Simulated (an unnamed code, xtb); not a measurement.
**Isomers of C3H5N in order of energy**

6 gas-phase structures of C3H5N, from a drawn sample of its isomers (lower ones may exist). Each was relaxed with GFN2-xTB:

A. `C#CCN`, a singlet
B. `C[C@@H]1C=N1`, a singlet
C. `CCC#N`, a singlet
D. `NC1C=C1`, a singlet
E. `[C-]#[N+]CC`, a singlet
F. `CC1=NC1`, a singlet

Question: Estimate their order in r2SCAN-D4/def2-SVP//GFN2-xTB energy at these geometries, lowest first.

Answer: Calculated order at r2SCAN-D4/def2-SVP//GFN2-xTB: C (0.0), E (87.6), F (144.1), B (168.9), A (179.4), D (227.1) kJ/mol.

Energies above the lowest of each column, in kJ/mol; the last columns are at r2SCAN-D4/def2-SVP geometries and were run for some of them only (a dash: not run or not comparable):

| structure | GFN2-xTB | HF/STO-3G | r2SCAN-D4/def2-SVP//GFN2-xTB | r2SCAN-D4/def2-SVP | CCSD(T)/def2-TZVP |
| --- | --- | --- | --- | --- | --- |
| C | 0.0 | 0.0 | 0.0 | 0.0 | 0.0 |
| E | 92.1 | 93.9 | 87.6 | 88.9 | 93.6 |
| F | 104.4 | 210.2 | 144.1 | 142.5 | 167.9 |
| B | 131.7 | 231.2 | 168.9 | – | – |
| A | 137.3 | 256.2 | 179.4 | – | – |
| D | 205.0 | 352.8 | 227.1 | – | – |

Every level run on C puts it lowest or level with the lowest. Flexible structures stand in one conformer each, not always the lowest. Frequencies (r2SCAN-D4/def2-SVP) were run for C, E, F alone.

Over these structures GFN2-xTB departs from r2SCAN-D4/def2-SVP//GFN2-xTB by 16.9 kJ/mol on average once a common shift is removed. The r2SCAN-D4/def2-SVP//GFN2-xTB energy: about 0.77 s on a shared host (unnamed code, xtb 6.7.1).
